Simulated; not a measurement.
According to the unnamed program at the PBEsol level (PAW), SiMo3 in the A15 (Cr3Si type) structure (Pm-3n) relaxes to a = 4.860 Å. Its formation energy from the elements is -0.37 eV/atom, with no fitted shifts.

Electronic character: metallic (no gap). Gap from PBEsol with spin–orbit coupling: none (metallic).

An equation-of-state fit gives a bulk modulus of 268 GPa. The relaxed-ion elastic constants in GPa are C11 = 503, C12 = 151, C44 = 120. The elastic constants imply a Debye temperature near 534 K. The highest mode at Γ lies at 340 cm⁻¹.

Measured, for comparison: ΔH_f (eV/atom) -0.32 [room temperature; 298 K; as given in CRC Handbook of Chemistry and Physics, Standard Thermodynamic Properties of Chemical Substances] against -0.37. The calculation is for a static lattice.

The PBEsol relaxation kept the symmetry of its start; of distortions, only those at the zone centre were tested. No spin polarisation was allowed. As this level gives no gap, shear constants depend on the k-mesh and smearing (Fermi–Dirac, 0.1 eV here). As this level gives no gap, phonon frequencies hold no LO–TO term and depend on the k-mesh and smearing (Fermi–Dirac, 0.1 eV here). The references are the lowest solids computed at this level, not always the standard phases. Spin–orbit coupling is left out wherever it is not named.

Potentials: the later of the program's two PAW sets.
